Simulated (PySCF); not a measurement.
**M06-2X/6-311+G(d,p) (seminumerical exchange, max memory mb 1860) run of BF2H (ac1l3f57)**

Aim: the vertical singlet–triplet gap of BF2H (ac1l3f57) at M06-2X/6-311+G** (seminumerical exchange, max memory mb 1860), from 2 runs. 

The calculation is run with PySCF 2.14.0.

### 1 Starting point

The species is BF2H (4 atoms), typed as a singlet with charge 0. SMILES: `FBF`. Geometry: relaxed at PBE0-D4/def2-TZVP.

Bond lengths: F1–B2 1.313 Å, B2–F3 1.313 Å, B2–H4 1.191 Å. Angles: F1–B2–F3 118.1°, F1–B2–H4 121.0°, F3–B2–H4 121.0°.

### 2 A single-point energy at M06-2X/6-311+G(d,p) (seminumerical exchange, max memory mb 1860)

Input file mol.xyz:

```xyz
4

F      1.154300     0.456900    -0.361900
B     -0.001900    -0.031000     0.025200
F     -1.095400     0.528700    -0.438900
H     -0.057000    -0.954600     0.775600
```

Input file job.py:

```python
import pyscf.grad
from pyscf import gto, dft
from pyscf import sgx
from pyscf.pbc.tools.pyscf_ase import PySCF, ase_atoms_to_pyscf
from ase.io import read

atoms = read('mol.xyz')

mol = gto.M(
    atom=ase_atoms_to_pyscf(atoms),
    basis='6-311+g**',
    verbose=4,
    spin=0,
    max_memory=1860,
)

mf = dft.RKS(mol, xc='m06-2x')
mf = sgx.sgx_fit(mf, auxbasis='def2-universal-jfit')
atoms.calc = PySCF(method=mf)

e_ev = atoms.get_potential_energy()
print('energy %.6f eV' % e_ev)
```

Started as:

```bash
$ OMP_NUM_THREADS=1 python job.py
```

The program printed:

```text
PySCF version 2.14.0

[INPUT] num. atoms = 4
[INPUT] num. electrons = 24
[INPUT] charge = 0
[INPUT] spin (= nelec alpha-beta = 2S) = 0
[INPUT] symmetry False subgroup None
[INPUT] Mole.unit = angstrom
[INPUT] Symbol           X                Y                Z      unit          X                Y                Z       unit  Magmom
[INPUT]  1 F      1.154300000000   0.456900000000  -0.361900000000 AA    2.181310865585   0.863415866314  -0.683891884480 Bohr   0.0
[INPUT]  2 B     -0.001900000000  -0.031000000000   0.025200000000 AA   -0.003590479637  -0.058581509862   0.047621098339 Bohr   0.0
[INPUT]  3 F     -1.095400000000   0.528700000000  -0.438900000000 AA   -2.070005996849   0.999098202058  -0.829400796072 Bohr   0.0
[INPUT]  4 H     -0.057000000000  -0.954600000000   0.775600000000 AA   -0.107714389100  -1.803932558510   1.465671582213 Bohr   0.0

[... 64 lines left out ...]
converged SCF energy = -225.242464575569
energy -6129.159652 eV
```

Run time: 10 s. Hardware: 1 thread of AMD EPYC 7B13 (Zen 3), shared host; peak memory 0.3 GiB.

### 3 The triplet, same level

Input file start.xyz:

```xyz
4

F      1.154300     0.456900    -0.361900
B     -0.001900    -0.031000     0.025200
F     -1.095400     0.528700    -0.438900
H     -0.057000    -0.954600     0.775600
```

Input file run.py:

```python
import pyscf.grad
from pyscf import gto, dft
from pyscf import sgx
from pyscf.pbc.tools.pyscf_ase import PySCF, ase_atoms_to_pyscf
from ase.io import read

atoms = read('start.xyz')

molecule = gto.M(
    atom=ase_atoms_to_pyscf(atoms),
    basis='6-311+g**',
    spin=2,
    max_memory=1860,
    verbose=4,
)

calc0 = dft.UKS(molecule, xc='m06-2x')
calc0 = sgx.sgx_fit(calc0, auxbasis='def2-universal-jfit')
atoms.calc = PySCF(method=calc0)

e_ev = atoms.get_potential_energy()
print('energy %.6f eV' % e_ev)
```

Started as:

```bash
$ OMP_NUM_THREADS=1 python run.py
```

The program printed:

```text
PySCF version 2.14.0

[INPUT] num. atoms = 4
[INPUT] num. electrons = 24
[INPUT] charge = 0
[INPUT] spin (= nelec alpha-beta = 2S) = 2
[INPUT] symmetry False subgroup None
[INPUT] Mole.unit = angstrom
[INPUT] Symbol           X                Y                Z      unit          X                Y                Z       unit  Magmom
[INPUT]  1 F      1.154300000000   0.456900000000  -0.361900000000 AA    2.181310865585   0.863415866314  -0.683891884480 Bohr   0.0
[INPUT]  2 B     -0.001900000000  -0.031000000000   0.025200000000 AA   -0.003590479637  -0.058581509862   0.047621098339 Bohr   0.0
[INPUT]  3 F     -1.095400000000   0.528700000000  -0.438900000000 AA   -2.070005996849   0.999098202058  -0.829400796072 Bohr   0.0
[INPUT]  4 H     -0.057000000000  -0.954600000000   0.775600000000 AA   -0.107714389100  -1.803932558510   1.465671582213 Bohr   0.0

[... 49 lines left out ...]
[... the frontier-level lines of each cycle are left out ...]
[... 11 lines left out ...]
[... 11 lines left out ...]
[... 11 lines left out ...]
[... 11 lines left out ...]
[... 5 lines left out ...]

cycle= 10 E= -224.944866870593  delta_E= -5.23e-08  |g|= 6.62e-05  |ddm|= 0.000371


cycle= 11 E= -224.94486687623  delta_E= -5.64e-09  |g|= 1.96e-05  |ddm|= 0.000144


cycle= 12 E= -224.944866876158  delta_E= 7.16e-11  |g|= 4.78e-06  |ddm|= 4.79e-05


Extra cycle  E= -224.944866876121  delta_E= 3.74e-11  |g|= 4.41e-06  |ddm|= 9.16e-06
converged SCF energy = -224.944866876121  <S^2> = 2.0062302  2S+1 = 3.0041506
energy -6121.061606 eV
```

It took 18 s on 1 thread of AMD EPYC 7B13 (Zen 3), shared host; peak memory 0.33 GiB.

### 4 Summary of results

At M06-2X/6-311+G** (seminumerical exchange, max memory mb 1860):

| quantity | value |
| --- | --- |
| singlet: total energy | -225.24246 Eh |
| singlet: dipole moment | 1.05 D |
| singlet: HOMO energy | -12.55 eV |
| singlet: LUMO energy | 0.16 eV |
| singlet: HOMO–LUMO gap | 12.71 eV |
| triplet: total energy | -224.94487 Eh |
| triplet: dipole moment | 2.13 D |
| triplet: HOMO energy (highest over α and β) | -4.65 eV |
| triplet: ⟨S²⟩ | 2.006 |
| vertical energy of the triplet above the singlet | 8.098 eV |

In words: At this shape the triplet lies 8.10 eV (781 kJ/mol) above the singlet. Mulliken charges (triplet) run from -0.52 on B2 to +0.30 on H4; in a basis this large or diffuse they mean little.
